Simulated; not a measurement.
Basis-set extrapolation for C₄H₁₁N, SMILES `CCCNC` (PBE0-D4/def2-TZVP geometry, frozen core). Multiplicity 1, RHF reference.

```csv
,def2-TZVPP,def2-QZVPP
HF,-212.394616,-212.405100
MP2 correlation,-0.923983,-0.983100
CCSD(T) correlation,-1.016731,not run
```

Energies in hartree. Use E(X) = E(∞) + A·exp(−7.88·√X) for Hartree–Fock and E(X) = E(∞) + B·X^(−2.97) for correlation, with X = 3 and 4, and add CCSD(T) minus MP2 of the smaller set to the MP2 limit.

Question: What is the CCSD(T) energy at the basis-set limit?

Answer: HF limit: -212.405100 + (-0.010484) × 0.13774 = -212.40654. MP2 limit: -0.983100 + (-0.059117) × 0.74074 = -1.02689. Higher-order term: -1.016731 − (-0.923983) = -0.09275. Total: -213.52618 hartree, 301.5 kJ/mol below CCSD(T)/def2-TZVPP.

Wall-clock times of runs on this molecule (16 atoms): PBE0-D4/def2-TZVPP single point, 2 s; CCSD(T)/def2-TZVPP single point, 5.7 min. They ran on 4 threads of Intel Xeon Platinum 8581C. The hosts were shared, and the program was a development build.
